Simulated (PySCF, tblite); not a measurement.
# C2H7N: deprotonation, NMR shifts, part 3 of 3

tblite 0.8.0 and PySCF 2.14.0. Atoms count from 0. The steps go on from the part before.

## 25. Deprotonation: wB97X-D3(BJ)/ma-def2-TZVP

This step combines the energies above: geometries from PBE0-D3(BJ)/ma-def2-SVP, zero-point and thermal terms from PBE0-D3(BJ)/ma-def2-SVP.

What the job is given:

```
{"job": {"kind": "ac", "geom": {"xc": "PBE0", "basis": "ma-def2-SVP", "d3": "d3bj", "grid": 1}, "hess": 1, "level": {"xc": "wB97X", "basis": "ma-def2-TZVP", "d3": "d3bj", "solvents": ["methanol", "tetrahydrofuran"]}}, "charge": 0, "multiplicity": 1}
C      1.203534     0.151831     0.110065
N     -0.008169     0.184522    -0.668744
C     -1.209289    -0.054738     0.089675
H      1.360794    -0.796921     0.669778
H      1.192476     0.968258     0.851257
H      2.076981     0.313663    -0.539056
H      0.052853    -0.449089    -1.459975
H     -1.210164    -1.014634     0.652463
H     -2.085340    -0.049277    -0.575912
H     -1.353856     0.753828     0.825405
```

Output (the driver's rows laid out field by field):

```text
deprotonation site by site, wB97X-D3(BJ)/ma-def2-TZVP // PBE0-D3(BJ)/ma-def2-SVP

row 1
  formula                 C2H6N
  charge                  -1
  multiplicity            1
  smiles                  C[N-]C
  kept                    yes
  pieces                  1
  point_group             C2v
  atom                    1
  element                 N
  electronic              1707.42
  enthalpy                1664.7
  free_energy             1635.85
  solution                methanol 1381.96, tetrahydrofuran 1411.84
  vertical_detachment_ev  0.548
  share_gas               1.0
  share_solution          methanol 1.0, tetrahydrofuran 1.0

row 2
  formula                 C2H6N
  charge                  -1
  multiplicity            1
  smiles                  [CH2-]NC
  kept                    yes
  pieces                  1
  point_group             C1
  atom                    0
  element                 C
  electronic              1789.75
  enthalpy                1751.57
  free_energy             1719.32
  solution                methanol 1454.97, tetrahydrofuran 1487.15
  vertical_detachment_ev  0.297
  share_gas               2.381e-15
  share_solution          methanol 1.619e-13, tetrahydrofuran 6.401e-14
```

It took 6.3 min on 1 thread of Intel Xeon Platinum 8488C, shared host; peak memory 0.58 GiB.

Energy needed to remove a proton (kJ/mol, gas phase, 298 K for the thermal columns):

| site | product | electronic | enthalpy | free energy |
| --- | --- | --- | --- | --- |
| N1 | C[N-]C | 1707.4 | 1664.7 | 1635.8 |
| C0 | [CH2-]NC | 1789.8 | 1751.6 | 1719.3 |

Free energies in a continuum (kJ/mol, same sign; the bare proton is left unsolvated, so these are no solution acidities or basicities): methanol: N1 1382.0, C0 1455.0; tetrahydrofuran: N1 1411.8, C0 1487.2.

## 26. NMR shifts: GIAO PBE0/pcSseg-1

Settings changed since step 25:

```diff
@@ -1,2 +1,2 @@
-{"job": {"kind": "ac", "geom": {"xc": "PBE0", "basis": "ma-def2-SVP", "d3": "d3bj", "grid": 1}, "hess": 1, "level": {"xc": "wB97X", "basis": "ma-def2-TZVP", "d3": "d3bj", "solvents": ["methanol", "tetrahydrofuran"]}}, "charge": 0, "multiplicity": 1}
+{"job": {"kind": "nmr", "xc": "PBE0", "basis": "pcSseg-1", "pop": false}, "charge": 0, "multiplicity": 1}
 C      1.203534     0.151831     0.110065
```

Level: GIAO PBE0/pcSseg-1 NMR shielding, non-relativistic, gas phase.

Standard output:

```text
coarse grid: 7576 points
cycle   1  E = -134.9387195376  dE =  8.164e-02  |g| = 3.042e-01  |ddm| = 2.472e+00
cycle   2  E = -134.9329692036  dE =  5.750e-03  |g| = 3.555e-01  |ddm| = 6.185e-01
cycle   3  E = -134.9626281960  dE = -2.966e-02  |g| = 3.895e-02  |ddm| = 3.294e-01
cycle   4  E = -134.9628705301  dE = -2.423e-04  |g| = 1.526e-02  |ddm| = 2.934e-02
cycle   5  E = -134.9629165578  dE = -4.603e-05  |g| = 3.428e-03  |ddm| = 1.052e-02
cycle   6  E = -134.9629190579  dE = -2.500e-06  |g| = 3.289e-04  |ddm| = 2.584e-03
final grid: 71016 points
cycle   7  E = -134.9782874130  dE = -1.394e-05  |g| = 6.558e-03  |ddm| = 1.399e-02
cycle   8  E = -134.9782838063  dE =  3.607e-06  |g| = 7.665e-03  |ddm| = 1.123e-02
cycle   9  E = -134.9782981898  dE = -1.438e-05  |g| = 5.298e-04  |ddm| = 6.164e-03
cycle  10  E = -134.9782982432  dE = -5.336e-08  |g| = 1.329e-04  |ddm| = 3.920e-04
cycle  11  E = -134.9782982466  dE = -3.378e-09  |g| = 1.620e-05  |ddm| = 8.508e-05
cycle  12  E = -134.9782982466  dE = -5.741e-11  |g| = 2.451e-06  |ddm| = 1.840e-05
converged SCF energy = -134.9782982466

GIAO shielding tensors (ppm)
atom      isotropic    diamagn.    paramagn.     s11        s22        s33       span
  0 C      144.783     245.273    -100.489    118.246    132.668    183.436     65.191
  1 N      237.908     317.854     -79.945    199.711    225.403    288.611     88.900
  2 C      144.791     245.269    -100.478    118.264    132.674    183.434     65.171
  3 H       29.105      29.497      -0.391     25.034     27.090     35.192     10.157
  4 H       29.098      29.433      -0.336     25.229     27.137     34.927      9.699
  5 H       28.611      28.712      -0.101     24.551     26.444     34.837     10.286
  6 H       31.987      32.782      -0.795     22.392     31.575     41.993     19.602
  7 H       29.109      29.502      -0.393     25.044     27.090     35.194     10.150
  8 H       28.612      28.721      -0.109     24.560     26.441     34.834     10.274
  9 H       29.092      29.430      -0.338     25.205     27.141     34.931      9.726
```

Run time: 3.9 s. Hardware: 1 thread of Intel Xeon Platinum 8488C, shared host; peak memory 0.44 GiB.

No reference compound was run at this level, so shieldings alone are listed. Atoms listed in one row are averaged.

| atoms | environment | σ (ppm) |
| --- | --- | --- |
| C0, C2 | methyl carbon bonded to N | 144.8 |
| H3, H4, H5, H7, H8, H9 | hydrogen on a methyl carbon bonded to N | 28.94 |
| H6 | hydrogen on an amine nitrogen | 31.99 |
| N1 | amine nitrogen | 237.9 |

## 27. NMR shifts (C2H6N−, C[N-]C, multiplicity 1): GIAO PBE0/pcSseg-1

What the job is given:

```
{"job": {"kind": "nmr", "xc": "PBE0", "basis": "pcSseg-1", "pop": false}, "charge": -1, "multiplicity": 1}
C      1.133512     0.211721     0.083736
N     -0.046738     0.603117    -0.557780
C     -1.144197     0.006858     0.072355
H      1.329428    -0.916048     0.095682
H      1.195841     0.483681     1.193775
H      2.034345     0.663471    -0.382974
H     -1.135877    -1.137936     0.083321
H     -2.106493     0.291182    -0.403617
H     -1.265086     0.262232     1.181529
```

With the program's defaults for keys left out, this is: GIAO PBE0/pcSseg-1 NMR shielding, non-relativistic, gas phase.

Standard output:

```text
coarse grid: 6960 points
cycle   1  E = -134.1803322956  dE =  1.534e-01  |g| = 6.609e-01  |ddm| = 2.439e+00
cycle   2  E = -133.6713111770  dE =  5.090e-01  |g| = 1.514e+00  |ddm| = 6.199e+00
cycle   3  E = -134.3037856878  dE = -6.325e-01  |g| = 1.278e-01  |ddm| = 5.247e+00
cycle   4  E = -134.3060388040  dE = -2.253e-03  |g| = 8.218e-02  |ddm| = 1.723e-01
cycle   5  E = -134.3076119264  dE = -1.573e-03  |g| = 6.042e-03  |ddm| = 6.888e-02
cycle   6  E = -134.3076227975  dE = -1.087e-05  |g| = 8.732e-04  |ddm| = 1.210e-02
cycle   7  E = -134.3076230340  dE = -2.365e-07  |g| = 1.699e-04  |ddm| = 1.698e-03
final grid: 65640 points
cycle   8  E = -134.3237101454  dE = -8.757e-06  |g| = 5.450e-03  |ddm| = 1.393e-02
cycle   9  E = -134.3237017571  dE =  8.388e-06  |g| = 7.930e-03  |ddm| = 2.231e-02
cycle  10  E = -134.3237179613  dE = -1.620e-05  |g| = 1.029e-03  |ddm| = 1.400e-02
cycle  11  E = -134.3237181890  dE = -2.277e-07  |g| = 1.101e-04  |ddm| = 1.401e-03
cycle  12  E = -134.3237181915  dE = -2.426e-09  |g| = 2.113e-05  |ddm| = 1.274e-04
cycle  13  E = -134.3237181916  dE = -1.228e-10  |g| = 3.023e-06  |ddm| = 3.580e-05
converged SCF energy = -134.3237181916

GIAO shielding tensors (ppm)
atom      isotropic    diamagn.    paramagn.     s11        s22        s33       span
  0 C      124.187     242.670    -118.483     83.495    101.426    187.640    104.145
  1 N      200.234     325.776    -125.542     90.756    253.360    256.586    165.830
  2 C      124.178     242.672    -118.494     83.469    101.429    187.636    104.168
  3 H       28.433      28.718      -0.285     21.819     29.008     34.472     12.653
  4 H       28.441      28.560      -0.119     21.821     29.032     34.470     12.649
  5 H       27.623      29.783      -2.160     24.549     25.608     32.713      8.164
  6 H       28.427      28.714      -0.287     21.811     29.000     34.470     12.660
  7 H       27.620      29.787      -2.167     24.544     25.604     32.711      8.167
  8 H       28.437      28.559      -0.122     21.816     29.028     34.469     12.653
```

Wall time 3.4 s (1 thread of Intel Xeon Platinum 8488C, shared host); peak memory 0.44 GiB.

No reference compound was run at this level, so shieldings alone are listed. Atoms listed in one row are averaged.

```
                 atoms                              environment  σ (ppm)
                C0, C2                methyl carbon bonded to N    124.2
H3, H4, H5, H6, H7, H8  hydrogen on a methyl carbon bonded to N    28.16
                    N1                   nitrogen bonded to 2 C    200.2
```

## 28. NMR shifts (C₂H₆N−, [CH2-]NC, multiplicity 1): GIAO PBE0/pcSseg-1

What the job is given:

```
{"job": {"kind": "nmr", "xc": "PBE0", "basis": "pcSseg-1", "pop": false}, "charge": -1, "multiplicity": 1}
C      1.154549     0.441915     0.164637
N     -0.069762     0.373866    -0.610514
C     -1.229514    -0.043410     0.126980
H      1.835000     1.228549    -0.218571
H      1.700920    -0.532975     0.210328
H     -0.024092    -0.194362    -1.465063
H     -1.145960    -1.056685     0.595800
H     -2.128561    -0.058654    -0.530602
H     -1.405148     0.661930     0.958328
```

With the program's defaults for keys left out, this is: GIAO PBE0/pcSseg-1 NMR shielding, non-relativistic, gas phase.

Standard output:

```text
coarse grid: 6960 points
cycle   1  E = -134.1604961610  dE =  1.587e-01  |g| = 5.885e-01  |ddm| = 2.463e+00
cycle   2  E = -133.8072392562  dE =  3.533e-01  |g| = 1.155e+00  |ddm| = 6.825e+00
cycle   3  E = -134.2631862125  dE = -4.559e-01  |g| = 1.580e-01  |ddm| = 6.326e+00
cycle   4  E = -134.2693823326  dE = -6.196e-03  |g| = 6.746e-02  |ddm| = 2.998e-01
cycle   5  E = -134.2704554533  dE = -1.073e-03  |g| = 1.610e-02  |ddm| = 7.565e-02
cycle   6  E = -134.2705057351  dE = -5.028e-05  |g| = 6.107e-03  |ddm| = 1.534e-02
cycle   7  E = -134.2705131838  dE = -7.449e-06  |g| = 1.100e-03  |ddm| = 7.271e-03
final grid: 65640 points
cycle   8  E = -134.2868177574  dE = -1.120e-05  |g| = 6.530e-03  |ddm| = 1.774e-02
cycle   9  E = -134.2868094465  dE =  8.311e-06  |g| = 8.671e-03  |ddm| = 2.259e-02
cycle  10  E = -134.2868292201  dE = -1.977e-05  |g| = 6.233e-04  |ddm| = 1.292e-02
cycle  11  E = -134.2868293092  dE = -8.911e-08  |g| = 1.455e-04  |ddm| = 8.955e-04
cycle  12  E = -134.2868293144  dE = -5.178e-09  |g| = 2.104e-05  |ddm| = 1.920e-04
cycle  13  E = -134.2868293145  dE = -1.513e-10  |g| = 6.969e-06  |ddm| = 6.458e-05
converged SCF energy = -134.2868293145

GIAO shielding tensors (ppm)
atom      isotropic    diamagn.    paramagn.     s11        s22        s33       span
  0 C      130.814     246.278    -115.464     65.983    107.513    218.947    152.965
  1 N      207.920     314.921    -107.001    144.875    188.518    290.367    145.492
  2 C      136.849     242.952    -106.103    111.307    117.813    181.428     70.121
  3 H       28.539      31.978      -3.439     25.021     25.721     34.875      9.853
  4 H       29.916      32.054      -2.138     25.559     26.746     37.442     11.883
  5 H       30.704      32.323      -1.618     15.673     34.952     41.487     25.814
  6 H       29.499      29.902      -0.403     24.987     28.378     35.133     10.146
  7 H       28.495      29.664      -1.168     24.224     26.348     34.914     10.689
  8 H       29.579      29.349       0.230     25.251     29.317     34.169      8.919
```

It took 3.4 s on 1 thread of Intel Xeon Platinum 8488C, shared host; peak memory 0.44 GiB.

No reference compound was run at this level, so shieldings alone are listed. Atoms listed in one row are averaged.

```
     atoms                              environment  σ (ppm)
        C0                         carbanion centre    130.8
        C2                methyl carbon bonded to N    136.8
H6, H7, H8  hydrogen on a methyl carbon bonded to N    29.19
    H3, H4           hydrogen on a carbanion centre    29.23
        H5     hydrogen on a nitrogen bonded to 2 C    30.70
        N1                nitrogen bonded to 2 C, H    207.9
```

## 29. Spectra of the species

What the job is given:

```
{"job": {"kind": "ac", "geom": {"xc": "PBE0", "basis": "ma-def2-SVP", "d3": "d3bj", "grid": 1}, "hess": 1, "level": {"xc": "wB97X", "basis": "ma-def2-TZVP", "d3": "d3bj", "solvents": ["methanol", "tetrahydrofuran"]}, "spectra": true}, "charge": 0, "multiplicity": 1}
C      1.203534     0.151831     0.110065
N     -0.008169     0.184522    -0.668744
C     -1.209289    -0.054738     0.089675
H      1.360794    -0.796921     0.669778
H      1.192476     0.968258     0.851257
H      2.076981     0.313663    -0.539056
H      0.052853    -0.449089    -1.459975
H     -1.210164    -1.014634     0.652463
H     -2.085340    -0.049277    -0.575912
H     -1.353856     0.753828     0.825405
```

Standard output:

```text
nmr CNC +0: GIAO PBE0/pcSseg-1 NMR shielding, non-relativistic, gas phase
nmr C[N-]C -1: GIAO PBE0/pcSseg-1 NMR shielding, non-relativistic, gas phase
nmr [CH2-]NC -1: GIAO PBE0/pcSseg-1 NMR shielding, non-relativistic, gas phase
```

It took 11 s on 1 thread of Intel Xeon Platinum 8488C, shared host; peak memory 0.44 GiB.

This step only lists the spectra that were run on the species above.

## 30. Single point (C2H7N): wB97X-D3(BJ)/3-21G

Geometry: PBE0-D3(BJ)/ma-def2-SVP.

What the job is given:

```
{"job": {"kind": "sp", "xc": "wB97X", "basis": "3-21G", "d3": "d3bj", "grid": 2}, "charge": 0, "multiplicity": 1}
C      1.203534     0.151831     0.110065
N     -0.008169     0.184522    -0.668744
C     -1.209289    -0.054738     0.089675
H      1.360794    -0.796921     0.669778
H      1.192476     0.968258     0.851257
H      2.076981     0.313663    -0.539056
H      0.052853    -0.449089    -1.459975
H     -1.210164    -1.014634     0.652463
H     -2.085340    -0.049277    -0.575912
H     -1.353856     0.753828     0.825405
```

Standard output:

```text
coarse grid: 7576 points
cycle   1  E = -134.4688903164  dE =  1.252e-01  |g| = 2.030e-01  |ddm| = 2.604e+00
cycle   2  E = -134.4777405908  dE = -8.850e-03  |g| = 1.284e-01  |ddm| = 3.327e-01
cycle   3  E = -134.4808687218  dE = -3.128e-03  |g| = 2.757e-02  |ddm| = 1.118e-01
cycle   4  E = -134.4810523773  dE = -1.837e-04  |g| = 2.309e-03  |ddm| = 3.477e-02
cycle   5  E = -134.4810568869  dE = -4.510e-06  |g| = 9.793e-04  |ddm| = 9.958e-03
final grid: 71016 points
cycle   6  E = -134.4818366041  dE = -1.316e-05  |g| = 3.350e-03  |ddm| = 8.637e-03
cycle   7  E = -134.4818385033  dE = -1.899e-06  |g| = 2.289e-03  |ddm| = 5.367e-03
cycle   8  E = -134.4818397004  dE = -1.197e-06  |g| = 1.941e-04  |ddm| = 1.952e-03
cycle   9  E = -134.4818397191  dE = -1.874e-08  |g| = 1.315e-04  |ddm| = 5.923e-04
cycle  10  E = -134.4818397245  dE = -5.410e-09  |g| = 1.695e-05  |ddm| = 2.415e-04
converged SCF energy = -134.4818397245
```

Wall time 0.95 s (1 thread of Intel Xeon Platinum 8488C, shared host); peak memory 0.44 GiB.

Energy -134.481840 Eh. This run belongs to a set with a faulty input, which the set's summary names.

## 31. Single point (C₂H₆N−, C[N-]C, multiplicity 1): wB97X-D3(BJ)/3-21G

Geometry: PBE0-D3(BJ)/ma-def2-SVP.

What the job is given:

```
{"job": {"kind": "sp", "xc": "wB97X", "basis": "3-21G", "d3": "d3bj", "grid": 2}, "charge": -1, "multiplicity": 1}
C      1.133512     0.211721     0.083736
N     -0.046738     0.603117    -0.557780
C     -1.144197     0.006858     0.072355
H      1.329428    -0.916048     0.095682
H      1.195841     0.483681     1.193775
H      2.034345     0.663471    -0.382974
H     -1.135877    -1.137936     0.083321
H     -2.106493     0.291182    -0.403617
H     -1.265086     0.262232     1.181529
```

Standard output:

```text
coarse grid: 6960 points
cycle   1  E = -133.6997202896  dE =  1.611e-01  |g| = 5.816e-01  |ddm| = 2.649e+00
cycle   2  E = -133.7079556652  dE = -8.235e-03  |g| = 6.132e-01  |ddm| = 1.951e+00
cycle   3  E = -133.7896519968  dE = -8.170e-02  |g| = 2.379e-02  |ddm| = 9.094e-01
cycle   4  E = -133.7898149894  dE = -1.630e-04  |g| = 1.254e-02  |ddm| = 5.021e-02
cycle   5  E = -133.7898570990  dE = -4.211e-05  |g| = 1.926e-03  |ddm| = 1.728e-02
cycle   6  E = -133.7898593353  dE = -2.236e-06  |g| = 3.563e-04  |ddm| = 8.161e-03
final grid: 65640 points
cycle   7  E = -133.7912929168  dE = -9.312e-06  |g| = 2.611e-03  |ddm| = 7.943e-03
cycle   8  E = -133.7912938901  dE = -9.733e-07  |g| = 2.059e-03  |ddm| = 6.207e-03
cycle   9  E = -133.7912948611  dE = -9.710e-07  |g| = 2.392e-04  |ddm| = 2.659e-03
cycle  10  E = -133.7912948771  dE = -1.603e-08  |g| = 1.256e-04  |ddm| = 5.991e-04
cycle  11  E = -133.7912948824  dE = -5.270e-09  |g| = 1.180e-05  |ddm| = 3.233e-04
converged SCF energy = -133.7912948824
```

It took 0.85 s on 1 thread of Intel Xeon Platinum 8488C, shared host; peak memory 0.44 GiB.

Energy -133.791295 Eh. This run belongs to a set with a faulty input, which the set's summary names.

## 32. Single point (C2H6N−, [CH2-]NC, multiplicity 1): wB97X-D3(BJ)/3-21G

Geometry: PBE0-D3(BJ)/ma-def2-SVP.

What the job is given:

```
{"job": {"kind": "sp", "xc": "wB97X", "basis": "3-21G", "d3": "d3bj", "grid": 2}, "charge": -1, "multiplicity": 1}
C      1.154549     0.441915     0.164637
N     -0.069762     0.373866    -0.610514
C     -1.229514    -0.043410     0.126980
H      1.835000     1.228549    -0.218571
H      1.700920    -0.532975     0.210328
H     -0.024092    -0.194362    -1.465063
H     -1.145960    -1.056685     0.595800
H     -2.128561    -0.058654    -0.530602
H     -1.405148     0.661930     0.958328
```

Standard output:

```text
coarse grid: 6960 points
cycle   1  E = -133.6919610859  dE =  1.447e-01  |g| = 4.474e-01  |ddm| = 2.665e+00
cycle   2  E = -133.7293955276  dE = -3.743e-02  |g| = 3.214e-01  |ddm| = 1.163e+00
cycle   3  E = -133.7538666724  dE = -2.447e-02  |g| = 2.686e-02  |ddm| = 3.779e-01
cycle   4  E = -133.7541088722  dE = -2.422e-04  |g| = 1.645e-02  |ddm| = 7.200e-02
cycle   5  E = -133.7541857680  dE = -7.690e-05  |g| = 2.930e-03  |ddm| = 3.001e-02
cycle   6  E = -133.7541952286  dE = -9.461e-06  |g| = 9.564e-04  |ddm| = 2.079e-02
final grid: 65640 points
cycle   7  E = -133.7555180677  dE = -1.220e-05  |g| = 2.707e-03  |ddm| = 8.536e-03
cycle   8  E = -133.7555196150  dE = -1.547e-06  |g| = 1.915e-03  |ddm| = 6.454e-03
cycle   9  E = -133.7555204934  dE = -8.784e-07  |g| = 2.350e-04  |ddm| = 2.043e-03
cycle  10  E = -133.7555205414  dE = -4.800e-08  |g| = 1.479e-04  |ddm| = 1.422e-03
cycle  11  E = -133.7555205509  dE = -9.454e-09  |g| = 2.767e-05  |ddm| = 5.148e-04
converged SCF energy = -133.7555205509
```

Wall time 0.84 s (1 thread of Intel Xeon Platinum 8488C, shared host); peak memory 0.44 GiB.

Energy -133.755521 Eh. This run belongs to a set with a faulty input, which the set's summary names.

## 33. Deprotonation: wB97X-D3(BJ)/3-21G

This step combines the energies above: geometries from PBE0-D3(BJ)/ma-def2-SVP, zero-point and thermal terms from PBE0-D3(BJ)/ma-def2-SVP.

What the job is given:

```
{"job": {"kind": "ac", "geom": {"xc": "PBE0", "basis": "ma-def2-SVP", "d3": "d3bj", "grid": 1}, "hess": 1, "level": {"xc": "wB97X", "basis": "3-21G", "d3": "d3bj"}}, "charge": 0, "multiplicity": 1}
C      1.203534     0.151831     0.110065
N     -0.008169     0.184522    -0.668744
C     -1.209289    -0.054738     0.089675
H      1.360794    -0.796921     0.669778
H      1.192476     0.968258     0.851257
H      2.076981     0.313663    -0.539056
H      0.052853    -0.449089    -1.459975
H     -1.210164    -1.014634     0.652463
H     -2.085340    -0.049277    -0.575912
H     -1.353856     0.753828     0.825405
```

Output (the driver's rows laid out field by field):

```text
deprotonation site by site, wB97X-D3(BJ)/3-21G // PBE0-D3(BJ)/ma-def2-SVP

row 1
  formula                 C2H6N
  charge                  -1
  multiplicity            1
  smiles                  C[N-]C
  kept                    yes
  pieces                  1
  point_group             C2v
  atom                    1
  element                 N
  electronic              1813.03
  enthalpy                1770.31
  free_energy             1741.46
  share_gas               1.0

row 2
  formula                 C2H6N
  charge                  -1
  multiplicity            1
  smiles                  [CH2-]NC
  kept                    yes
  pieces                  1
  point_group             C1
  atom                    0
  element                 C
  electronic              1906.95
  enthalpy                1868.77
  free_energy             1836.52
  share_gas               2.219e-17
```

Wall time 2.9 s (1 thread of Intel Xeon Platinum 8488C, shared host); peak memory 0.44 GiB.

Diagnosis: the input is at fault (the basis is minimal or nearly so), so its values are no properties of the molecule.

## 34. Outcome

The summary covers parts 1 to 3.

| quantity | value |
| --- | --- |
| strongest single infrared mode (GFN2-xTB) | 2851 cm⁻¹, 186 km/mol |
| zero-point energy (GFN2-xTB) | 56.7 kcal/mol |
| point group | Cs |
| rotational constants (main isotopes) | 35.33, 9.31, 8.25 GHz |
| ΔH of deprotonation, N1 (wB97X-D3(BJ)/ma-def2-TZVP) | 1664.7 kJ/mol |
| ΔH of deprotonation, C0 (wB97X-D3(BJ)/ma-def2-TZVP) | 1751.6 kJ/mol |
| shieldings of C, H, N (PBE0/pcSseg-1, a mean where the table joins atoms) | C0 144.8, H3 28.9, H6 32.0, N1 237.9 ppm |
| runs | 0 failed, 1 ended on unsound input |

In words: All 24 modes are real, so the xTB geometry is a minimum. The strongest single mode, at 2851 cm⁻¹, moves mainly H7 and H3. GFN2-xTB is a fitted tight-binding method: band positions and strengths are rough. Its intensities can rank the bands wrongly. The optimisation took 3 steps and gained 0.026 eV; among the close pairs (by a distance rule), C2–H9 changed most, from 1.090 to 1.103 Å (PBE0/ma-def2-SVP). At wB97X-D3(BJ)/ma-def2-TZVP the ΔH of deprotonation runs from 1664.7 kJ/mol (N1) to 1751.6 kJ/mol (C0). At PBE0/pcSseg-1: Shielding is most anisotropic at N1 (span 89 ppm, paramagnetic term -80 ppm).
